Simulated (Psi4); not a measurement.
# SiH3F (SMILES F[SiH3]): M06-2X/pcseg-3 (density fitting, sweep point 4)

Aim: the vertical electron affinity of SiH3F at M06-2X/pcseg-3 (density fitting, sweep point 4), from 2 runs. 

The results are computed with Psi4 1.11.

### Step 1. The structure to begin with

SiH3F has 5 atoms, charge 0, and is taken as a singlet. SMILES: `F[SiH3]`. The shape is that of a PBE0-D4/def2-TZVP optimisation.

Bond lengths: F1–Si2 1.600 Å, Si2–H3 1.482 Å, Si2–H4 1.482 Å, Si2–H5 1.482 Å. Angles: F1–Si2–H3 108.3°, F1–Si2–H4 108.3°, F1–Si2–H5 108.3°, H3–Si2–H4 110.6°, H3–Si2–H5 110.6°, H4–Si2–H5 110.6°.

### Step 2. A single-point energy at M06-2X/pcseg-3 (density fitting, sweep point 4)

Contents of fh3si.in:

```
memory 1600 MB

molecule system {
  F     -2.40864492     0.30764741     1.62138501
  Si     0.08182514    -0.03647171    -0.05801459
  H     -0.69504127    -0.36396125    -2.72819761
  H      1.45244350    -2.30149745     0.85340032
  H      1.66390385     2.25519916     0.23319220
  units au
  symmetry c1
}

set reference rks
set puream true
set scf_type df
set dft_radial_points 99
set dft_spherical_points 590

energy_value, wavefunction = energy("m06-2x/pcseg-3", return_wfn=True)
print_variables()
```

Command:

```console
$ psi4 fh3si.in fh3si.out -n 1
```

fh3si.out (excerpt; [...] marks lines left out):

```text
[...]
  Running in c1 symmetry.
[...]
  Nuclear repulsion =   63.042807294126760
[...]
  Multiplicity = 1
[...]
  Nalpha       = 13
  Nbeta        = 13
[...]
    Number of basis functions: 223
[...]
   @DF-RKS iter   1:  -391.15790958389147   -4.89727e-01   1.63779e-03 DIIS/ADIIS
[...]
   @DF-RKS iter   7:  -391.20073649499733   -2.57909e-08   1.95280e-07 DIIS
[...]
    Orbital Energies [Eh]
    ---------------------
    Doubly Occupied:
       1A    -67.020182     2A    -25.230575     3A     -5.577010
       4A     -3.890174     5A     -3.888413     6A     -3.888413
       7A     -1.331402     8A     -0.651266     9A     -0.545383
      10A     -0.545382    11A     -0.534911    12A     -0.409150
      13A     -0.409135
[...]
  @DF-RKS Final Energy:  -391.20073649499733
   => Energetics <=
    Nuclear Repulsion Energy =             63.0428072941267601
    One-Electron Energy =                -668.0195701093268781
    Two-Electron Energy =                 229.2536258646420038
    DFT Exchange-Correlation Energy =     -15.4775995444392347
    Empirical Dispersion Energy =           0.0000000000000000
    VV10 Nonlocal Energy =                  0.0000000000000000
    Total Energy =                       -391.2007364949973294
[...]
 Multipole Moments:
 ------------------------------------------------------------------------------------
     Multipole            Electronic (a.u.)      Nuclear  (a.u.)        Total (a.u.)
 ------------------------------------------------------------------------------------
 L = 1.  Multiply by 2.5417464519 to convert [e a0] to [Debye]
 Dipole X            :         -2.7843428            3.2256518            0.4413090
 Dipole Y            :          0.3848565           -0.4457978           -0.0609413
 Dipole Z            :          1.8778188           -2.1753133           -0.2974945
 Magnitude           :                                                    0.5356962
[...]
```

It took 61 s on 1 thread of Intel Xeon Platinum 8488C (Sapphire Rapids), shared host; peak memory 1.2 GiB.

### Step 3. The doublet anion

Contents of calc.dat:

```
memory 1.6 GB

molecule {
  -1 2
  F     -2.40864492     0.30764741     1.62138501
  Si     0.08182514    -0.03647171    -0.05801459
  H     -0.69504127    -0.36396125    -2.72819761
  H      1.45244350    -2.30149745     0.85340032
  H      1.66390385     2.25519916     0.23319220
  units bohr
  symmetry c1
}

set {
  reference            uks
  puream               true
  scf_type             df
  dft_radial_points    99
  dft_spherical_points 590
  maxiter              150
}

energy('m06-2x/pcseg-3')
print_variables()
```

Command:

```console
$ psi4 -n 1 calc.dat calc.out
```

calc.out (excerpt; [...] marks lines left out):

```text
[...]
  Running in c1 symmetry.
[...]
  Nuclear repulsion =   63.042807294126760
[...]
  Multiplicity = 2
[...]
  Nalpha       = 14
  Nbeta        = 13
[...]
    Number of basis functions: 223
[...]
   @DF-UKS iter   1:  -391.01561495019757   -3.47433e-01   2.20388e-03 DIIS/ADIIS
[...]
   @DF-UKS iter  11:  -391.15656488558619   -4.26766e-07   2.41479e-07 DIIS
[...]
   @S^2 Observed:                7.514729215E-01
[...]
    Orbital Energies [Eh]
    ---------------------
    Alpha Occupied:
       1A    -66.820572     2A    -25.037176     3A     -5.375459
       4A     -3.689153     5A     -3.687552     6A     -3.687551
       7A     -1.139310     8A     -0.457828     9A     -0.351286
      10A     -0.351285    11A     -0.343733    12A     -0.216180
      13A     -0.216167    14A      0.073394
    Alpha Virtual:
      15A      0.177374    16A      0.191830    17A      0.191831
      18A      0.233603    19A      0.233607    20A      0.279264
      21A      0.324231    22A      0.324237    23A      0.331125
      24A      0.395521    25A      0.395523    26A      0.421779
[...]
  @DF-UKS Final Energy:  -391.15656488558619
   => Energetics <=
    Nuclear Repulsion Energy =             63.0428072941267601
    One-Electron Energy =                -673.0771792889604512
    Two-Electron Energy =                 234.4247362752685717
    DFT Exchange-Correlation Energy =     -15.5469291660211049
    Empirical Dispersion Energy =           0.0000000000000000
    VV10 Nonlocal Energy =                  0.0000000000000000
    Total Energy =                       -391.1565648855862491
[...]
 Multipole Moments:
 ------------------------------------------------------------------------------------
     Multipole            Electronic (a.u.)      Nuclear  (a.u.)        Total (a.u.)
 ------------------------------------------------------------------------------------
 L = 1.  Multiply by 2.5417464519 to convert [e a0] to [Debye]
 Dipole X            :         -3.3424003            3.2256518           -0.1167485
 Dipole Y            :          0.4619749           -0.4457978            0.0161772
 Dipole Z            :          2.2540893           -2.1753133            0.0787760
 Magnitude           :                                                    0.1417659
[...]
```

It took 2.2 min on 1 thread of Intel Xeon Platinum 8488C (Sapphire Rapids), shared host; peak memory 1.2 GiB.

### Step 4. What came out

At M06-2X/pcseg-3 (density fitting, sweep point 4):

| quantity | value |
| --- | --- |
| singlet SiH3F: total energy | -391.20074 Eh |
| singlet SiH3F: dipole moment | 1.36 D |
| singlet SiH3F: HOMO energy | -11.13 eV |
| singlet SiH3F: LUMO energy | 0.16 eV |
| singlet SiH3F: HOMO–LUMO gap | 11.29 eV |
| doublet anion: total energy | -391.15656 Eh |
| doublet anion: HOMO energy (highest over α and β) | 2.00 eV |
| doublet anion: LUMO energy (lowest over α and β) | 3.47 eV |
| doublet anion: ⟨S²⟩ | 0.751 |
| vertical electron affinity (to the doublet anion) | -1.202 eV |

In words: The anion lies 1.20 eV (28 kcal/mol) above the neutral: the electron isn't bound at this level, and such a value depends on the basis. Without diffuse functions anions come out too high. The HOMO (doublet anion) lies at positive energy, 2.00 eV; only total energies tell whether the electron is bound.
